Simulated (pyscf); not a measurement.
One exchange of partners on the singlet surface with elements of a group swapped. The saddles differ in kind: with F–Au it is a four-centre one, while with Cl–Cu the Si–H bond is already broken, the H sits on Cu and Cu is bound to Si as Cl moves over. ωB97M-D3(BJ)/def2-TZVP, kcal/mol, from the separated reactants. Structures and frequencies: ωB97X-D3(BJ)/def2-SVP in PySCF.

```json
[
 {"step": "F–Au + SiH₄ → AuH + F–SiH₃", "barrier": "-0.7", "reaction energy": "-56.6", "imaginary mode (i cm⁻¹)": "235"},
 {"step": "Cl–Cu + SiH₄ → CuH + H₃Si–Cl", "barrier": "?", "reaction energy": "?", "imaginary mode (i cm⁻¹)": "198"}
]
```

Problem. Some entries are withheld; supply them.

Solution. 
- Cl–Cu + SiH₄ → CuH + H₃Si–Cl, barrier: 6.9
- Cl–Cu + SiH₄ → CuH + H₃Si–Cl, reaction energy: +7.7

Row 1: On the reactant side the descent ends in a complex, 4.1 kcal/mol under the separated species and 1.6 kcal/mol under the saddle at ωB97X-D3(BJ)/def2-TZVP. On the product side the descent ends in a bound adduct (not fully relaxed), 11.1 kcal/mol under the separated species and 63.4 kcal/mol under the saddle at ωB97X-D3(BJ)/def2-TZVP. Row 2: On the reactant side the descent ends in an adduct with a Cu–Si, Cu–H contact, 25.7 kcal/mol under the separated species and 28.1 kcal/mol under the saddle at ωB97X-D3(BJ)/def2-TZVP. On the product side the descent ends in an adduct with a Cl–Cu contact, 19.3 kcal/mol under the separated species and 11.8 kcal/mol under the saddle at ωB97X-D3(BJ)/def2-TZVP. Each row is the saddle that its search found. Elements past Kr carry the def2 core potentials, without spin-orbit coupling.
